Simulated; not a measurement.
## Computed properties of SiO2

SiO₂:
```xyz
12
Lattice="4.0814 0.0000 0.0000 0.0000 5.0406 0.0000 0.0000 0.0000 4.4956" Properties=species:S:1:pos:R:3 pbc="T T T"
Si     2.0407     1.7538     3.3717
Si     2.0407     3.2868     1.1239
Si     0.0000     0.7665     1.1239
Si     0.0000     4.2740     3.3717
O      1.0954     3.1108     2.6082
O      2.9860     1.9297     1.8875
O      0.9453     4.4500     0.3604
O      3.1362     0.5905     4.1353
O      3.1362     4.4500     1.8875
O      0.9453     0.5905     2.6082
O      2.9860     3.1108     4.1353
O      1.0954     1.9297     0.3604
```

Space group Pbcn (No. 60); conventional cell a = 4.081 Å, b = 5.041 Å, c = 4.496 Å, α = 90.00°, β = 90.00°, γ = 90.00°.

Method: plane-wave PAW PBEsol. Structure relaxed to zero pressure with the same functional. Other levels are named where they apply.

Cell and energy:

- Volume per atom: 7.71 Å³
- Density: 4.31 g/cm³
- Formation energy from the elements (no fitted shifts): -2.69 eV/atom

Electronic structure:

* **Band gap**: 5.64 eV (direct)
* **Valence-band maximum**: at Γ
* **Conduction-band minimum**: at Γ
* **Electron effective mass**: 0.39, 0.42, 0.42 mₑ (principal values)
* **HSE06 gap on the PBEsol cell**: 7.72 eV

Mechanics:

Bulk modulus (Birch–Murnaghan fit): 3080 kbar
Pressure derivative B′: 4.4
Elastic constants (relaxed ions, GPa): C11 = 535, C22 = 587, C33 = 657, C12 = 177, C13 = 168, C23 = 165, C44 = 205, C55 = 229, C66 = 252
Mechanical stability: stable (all eigenvalues of C positive)
Hill bulk and shear moduli: 310 and 221 GPa
Young's modulus: 535 GPa
Poisson's ratio: 0.21
Debye temperature from the elastic constants: 1190 K

Dielectric response:

Electronic dielectric constant ε∞ (DFPT): 3.48 (xx), 3.57 (yy), 3.61 (zz)
Born charges (a third of the trace): Si +3.95, O -1.98 e

Measured values beside these (the calculation is for a static lattice, so differences also hold thermal and zero-point effects unless the basis says static lattice):

```tsv
quantity	measured	PBEsol	basis and source
V (Å³/atom)	7.57	7.71	room temperature; 300 K; as given in Stixrude, Lithgow-Bertelloni (2024), HeFESTo parameters 010123, as shipped in burnman 2.1.0
```

The workflow started from a Materials Project entry (that database holds measured and hypothetical structures alike); the Crystallography Open Database copy checked does not list it. It is not the phase usual at ambient conditions (space group No. 92, 152, 154). The PBEsol relaxation kept the symmetry of its start; whether a distortion lowers the energy is not shown. The references are the lowest solids computed at this level, not always the standard phases (solids in place of the gases).

Potentials: the earlier of the program's two PAW sets. The files were generated under PBE; for other functionals the program regenerates the frozen cores, and for LDA and PBEsol the local potential too.
